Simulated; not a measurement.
Input file:

```yaml
crystal:
  periodic: [false, false, false]
  atoms:
    - { symbol: B, position_ang: [0.0, 0.0, 0.0] }
    - { symbol: F, position_ang: [0.0, 0.0, 1.57] }
    - { symbol: H, position_ang: [1.0305, 0.0, -0.595] }
    - { symbol: H, position_ang: [-1.0305, 0.0, -0.595] }
    - { symbol: C, position_ang: [0.0, 0.0, 3.2] }
    - { symbol: H, position_ang: [-0.5653, -0.8805, 3.5705] }
    - { symbol: H, position_ang: [1.0452, -0.0494, 3.5705] }
    - { symbol: H, position_ang: [-0.4798, 0.9298, 3.5705] }
magnetization:
  spin_polarized: true
  initial_magnetization: 1
basis:
  gaussian: { orbitals: def2-SVP }
hamiltonian:
  xc: hf
relax:
  f_tol: 0.15
  max_steps: 25
  restrain:
    - { distance: [1, 4], at: 1.33, k: 30.0 }
    - { distance: [0, 1], at: 2.52, k: 30.0 }
output:
  orbitals: {}
```

Run as:

```bash
$ dft run input.yaml --threads 1 --pin off --max-ram 2048MiB --backend cpu --events-out ev --progress --plain --runs-dir out
```

Hardware: 1 thread of AMD EPYC 7R43 64-Core Processor (Zen 3), on a shared host.

Roughly how long does this run take, and how much memory?

11 s, with a peak of 0.14 GiB, for 5 ionic steps.
